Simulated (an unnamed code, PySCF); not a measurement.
Species: C₃H₄ (charge 0, triplet). 
Geometry from a B3LYP-D3(BJ)/def2-TZVP (unnamed code) optimisation:
```xyz
7

C      1.2766    -0.0276     0.0941
C      0.0022    -0.0139    -0.3564
C     -1.2776     0.0342     0.0760
H      2.1248    -0.0744    -0.5772
H      1.4966     0.0084     1.1618
H     -2.1176     0.0283    -0.6073
H     -1.5107     0.0812     1.1405
```
Charge 0, spin multiplicity 3.

Total electronic energies in hartree. Conventions: valence correlation only, UHF/UKS for unpaired electrons, spin-orbit terms neglected. Non-relativistic unless marked X2C. CBS(X,Y): correlation extrapolated as X^-3; Hartree-Fock from the larger set. [CCSD(T)-MP2]/basis is that difference in the basis named.

```
level                                                     program  energy (Eh)
-------------------------------------------------  --------------  -----------
HF/aug-cc-pVDZ                                            unnamed   -115.83081
SVWN5/def2-TZVPD                                          unnamed   -115.50827
PBE0-D3(BJ)/def2-TZVPD                            unnamed + dftd3   -116.47715
PBE0-D4/def2-TZVP                                 unnamed + dftd4   -116.47632
PBE0/def2-QZVPP                                           unnamed   -116.48164
TPSSh-D4/def2-TZVPD                                 PySCF + dftd4            ?
r2SCANh/def2-TZVPD                                        unnamed   -116.54964
PW6B95-D3(BJ)/def2-TZVPD                            PySCF + dftd3            ?
PW6B95/def2-TZVPD                                           PySCF   -116.76939
CAM-B3LYP-D4/def2-TZVPD                           unnamed + dftd4   -116.55339
LC-wPBE-D3(BJ)/def2-TZVPD                         unnamed + dftd3   -116.53592
wB97M-V/def2-TZVPD                                        unnamed   -116.55269
RPA@PBE/cc-pVTZ                                           unnamed   -116.58949
MP2/cc-pVDZ                                               unnamed   -116.17251
RI-MP2/CBS(cc-pVTZ,cc-pVQZ)                               unnamed    -116.3436
SCS-MP2/6-31G                                             unnamed   -115.99339
SCS-MP2/6-31G*                                            unnamed            ?
CCSD/cc-pVTZ                                              unnamed   -116.32831
CCSD(T)/6-31G*                                            unnamed   -116.19955
CCSD(T)/aug-cc-pVDZ                                       unnamed   -116.25344
X2C-CCSD(T)/cc-pVTZ-DK                                    unnamed   -116.39328
CCSD(T) with core electrons/cc-pwCVTZ                     unnamed   -116.50103
RI-MP2/CBS(cc-pVTZ,cc-pVQZ)+[CCSD(T)-MP2]/cc-pVTZ         unnamed    -116.4059
```

What belongs in the gaps?


- TPSSh-D4/def2-TZVPD, energy (Eh): -116.64013
- PW6B95-D3(BJ)/def2-TZVPD, energy (Eh): -116.77096
- SCS-MP2/6-31G*, energy (Eh): -116.13761
